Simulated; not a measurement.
Relaxing Ta2Se

Theory: DFT PBE, scalar-relativistic, plane waves, PAW. Cutoff 420 eV, Γ-centred k mesh, Gaussian smearing, no spin polarisation in the final step.

Ta2Se was placed on the marcasite structure type (Pnnm, No. 58), with Se in place of Fe, Ta in place of S, at a guessed volume.

```
CELL_PARAMETERS angstrom
4.86559 0.00000 0.00000
0.00000 5.93841 0.00000
0.00000 0.00000 3.70716
ATOMIC_POSITIONS crystal
Ta 0.20040 0.37870 0.00000
Ta 0.79960 0.62130 0.00000
Ta 0.70040 0.12130 0.50000
Ta 0.29960 0.87870 0.50000
Se 0.00000 0.00000 0.00000
Se 0.50000 0.50000 0.50000
```

Cell and atoms relax at zero pressure; the relaxation can't lower the symmetry of the start. After a coarse first stage the cell is made exact in the group found at 0.06 Å.

Energies over the elements count from the elements' standard structures at the same level, with no empirical corrections.

Describe the relaxed structure.

It keeps Pnnm (No. 58). Conventional cell: a = 5.140 Å, b = 6.278 Å, c = 3.645 Å. Ta is coordinated by 3 Se at 2.51 Å and 1 Ta at 2.78 Å; around Se lie 6 Ta at 2.51 Å.

Space group Pnnm (No. 58). a = 5.140 Å, b = 6.278 Å, c = 3.645 Å, α = 90.00°, β = 90.00°, γ = 90.00°
| atom | site | symmetry | x | y | z |
| --- | --- | --- | --- | --- | --- |
| Ta | 4g | ..m | 0.2098 | 0.3608 | 0.0000 |
| Se | 2a | ..2/m | 0.0000 | 0.0000 | 0.0000 |

What are its volume, energy, density and gap?

The volume per atom is 19.60 Å³ and the density is 12.45 g/cm³. The energy over the elements is 0.42 eV/atom and the gap on the 8×6×10 mesh is 0 eV (a metal).

The final run used a 8×6×10 mesh on its 6-atom cell and 0.10 eV smearing. For metals, differences of a few meV/atom aren't resolved. Spin–orbit coupling is left out. A structure relaxed within its symmetry needn't be a true minimum. The steps took of the order of 6 core-minutes in all.